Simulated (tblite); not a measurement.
**C3H5NO (SMILES C/N=C/C=O) at GFN2-xTB**

Wanted: a geometry optimisation of C3H5NO. The job is set up through a Python script.

Program for the calculation: tblite 0.8.0.

16 further runs of the same task are left out: 16 set aside as unsound or not needed.

## Step 1: Starting point

The species is C3H5NO (10 atoms), meant as a singlet with charge 0. As SMILES, `C/N=C/C=O`. The shape is that of a GFN2-xTB optimisation. This is one conformer, not always the lowest. The run starts from this shape.

Bond lengths: C1–N2 1.430 Å, N2–C3 1.261 Å, C3–C4 1.474 Å, C4–O5 1.202 Å, C1–H6 1.093 Å, C1–H7 1.093 Å, C1–H8 1.089 Å, C3–H9 1.097 Å, C4–H10 1.104 Å. Some angles: C1–N2–C3 121.1°, N2–C3–C4 118.6°, C3–C4–O5 124.3°, N2–C1–H6 111.2°, N2–C1–H7 111.2°, N2–C1–H8 108.2°, N2–C3–H9 125.0°, C4–C3–H9 116.3°, C3–C4–H10 113.1°, O5–C4–H10 122.6°.

## Step 2: A geometry optimisation at GFN2-xTB

File geom.xyz:

```xyz
10

C     -1.134070    -1.206860     0.354010
N      0.116110    -0.619430    -0.014570
C      0.251310     0.631810    -0.089650
C      1.565550     1.178290    -0.474220
O      1.807980     2.351260    -0.575110
H     -1.446220    -0.880490     1.349430
H     -1.925430    -0.925780    -0.345910
H     -1.015690    -2.289090     0.349570
H     -0.540790     1.364100     0.110540
H      2.321240     0.396180    -0.664080
```

File calc.py:

```python
# GFN2-xTB geometry optimisation
import json
import numpy as np
from tblite.interface import Calculator
from tblite.interface import symbols_to_numbers
from scipy.optimize import minimize

symbols = list(map(str, np.loadtxt("geom.xyz", skiprows=2, usecols=0, dtype=str, ndmin=1)))
numbers = np.array(symbols_to_numbers(symbols))
positions = np.loadtxt("geom.xyz", skiprows=2, usecols=(1, 2, 3), ndmin=2) / 0.529177210903

calculator = Calculator("GFN2-xTB", numbers, positions, charge=0, uhf=0)
calculator.set("verbosity", 0)
calculator.set("accuracy", 0.01)
last, frames, energies, grads = [None], [], [], []

def fun(x):
    calculator.update(x.reshape(-1, 3))
    last[0] = calculator.singlepoint(last[0])
    return float(last[0].get('energy')), last[0].get('gradient').ravel()

def show(x):
    e, g = fun(x)
    frames.append(x.reshape(-1, 3).tolist())
    energies.append(e)
    grads.append(g.reshape(-1, 3).tolist())
    print(f"{len(energies) - 1:4d} {e:16.9f} {np.abs(g).max():12.3e} {np.linalg.norm(g):12.3e}")

print("step      energy/Eh       max grad     grad norm")
show(positions.ravel())
opt = minimize(fun, positions.ravel(), jac=True, method="BFGS", callback=show, options={"gtol": 3e-05, "maxiter": 500})
print("converged:", opt.success, "-", opt.message)
fun(opt.x)
result = last[0]
final = opt.x.reshape(-1, 3)
print("final geometry (angstrom)")
for s, p in zip(symbols, final * 0.529177210903):
    print(f"{s:<2} {p[0]:12.6f} {p[1]:12.6f} {p[2]:12.6f}")
print(f"E(total): {result.get('energy'):.8f} Eh")
eps = np.atleast_2d(result.get("orbital-energies")) * 27.211386
occ = np.atleast_2d(result.get("orbital-occupations"))
filled = occ.sum(axis=0) if eps.shape[0] == 1 else occ[0]
homo = np.nonzero(filled > 0.5)[0].max()
print(f"HOMO {eps[0, homo]:.4f} eV")
if homo + 1 < eps.shape[1]:
    print(f"LUMO {eps[0, homo + 1]:.4f} eV, gap {eps[0, homo + 1] - eps[0, homo]:.4f} eV")
mu = result.get("dipole") * 2.541746
print(f"Dipole moment: {np.linalg.norm(mu):.4f} D, components " + " ".join(f"{c:.4f}" for c in mu))
q = result.get("charges")
print("Charges:", " ".join(f"{s}{i + 1}={c:+.4f}" for i, (s, c) in enumerate(zip(symbols, q))))
out = {k: np.asarray(result.get(k)).tolist() for k in ("energy", "gradient", "charges", "dipole", "orbital-energies", "orbital-occupations")}
out.update(symbols=symbols, positions=(positions * 0.529177210903).tolist(), final=final.tolist(), frames=frames, step_energies=energies, grads=grads, success=bool(opt.success))
json.dump(out, open("results.json", "w"))
```

On the command line:

```bash
$ python calc.py
```

Log:

```text
step      energy/Eh       max grad     grad norm
   0    -15.896459361    3.084e-04    5.616e-04
   1    -15.896459550    1.052e-04    2.105e-04
   2    -15.896459584    5.800e-05    1.249e-04
   3    -15.896459598    4.839e-05    1.024e-04
   4    -15.896459620    3.570e-05    7.903e-05
   5    -15.896459636    3.605e-05    7.435e-05
   6    -15.896459641    2.566e-05    6.707e-05
converged: True - Optimization terminated successfully.
final geometry (angstrom)
C     -1.133942    -1.206836     0.353848
N      0.116077    -0.619469    -0.014345
C      0.251438     0.631800    -0.089823
C      1.565411     1.178158    -0.474000
O      1.808155     2.351113    -0.575266
H     -1.446216    -0.880443     1.349405
H     -1.925522    -0.925554    -0.345815
H     -1.015603    -2.289044     0.349520
H     -0.541197     1.363865     0.110633
H      2.321388     0.396400    -0.664148
E(total): -15.89645964 Eh
HOMO -10.7558 eV
LUMO -8.7234 eV, gap 2.0324 eV
Dipole moment: 3.2539 D, components -2.4796 -1.9682 0.7521
Charges: C1=-0.0344 N2=-0.1791 C3=+0.0529 C4=+0.2074 O5=-0.3027 H6=+0.0569 H7=+0.0566 H8=+0.0620 H9=+0.0356 H10=+0.0450
```

Wall time 1.1 s (1 thread of Intel Xeon Platinum 8259CL at 2.50GHz (Skylake/Cascade Lake), shared host).

Steps, from the record of the run:

```
step  energy from the first frame kept (eV)  largest force (eV/Å)
   0                                 0.0000                0.0173
   1                                 0.0000                0.0056
   2                                 0.0000                0.0033
   3                                 0.0000                0.0027
   4                                 0.0000                0.0022
   5                                 0.0000                0.0021
   6                                 0.0000                0.0017
```

## Step 3: Outcome

Level: GFN2-xTB.

| quantity | value |
| --- | --- |
| total energy at the end | -15.89646 Eh |
| dipole moment | 3.25 D |
| HOMO energy | -10.76 eV |
| LUMO energy | -8.72 eV |
| HOMO–LUMO gap | 2.03 eV |

What this shows: At the final geometry: Bond lengths: C1–N2 1.429 Å, N2–C3 1.261 Å, C3–C4 1.474 Å, C4–O5 1.202 Å, C1–H6 1.093 Å, C1–H7 1.093 Å, C1–H8 1.089 Å, C3–H9 1.097 Å, C4–H10 1.104 Å. Some angles: C1–N2–C3 121.1°, N2–C3–C4 118.6°, C3–C4–O5 124.3°, N2–C1–H6 111.2°, N2–C1–H7 111.3°, N2–C1–H8 108.2°, N2–C3–H9 125.0°, C4–C3–H9 116.4°, C3–C4–H10 113.1°, O5–C4–H10 122.6°. The optimisation took 6 steps and changed the energy by -0.000 eV.
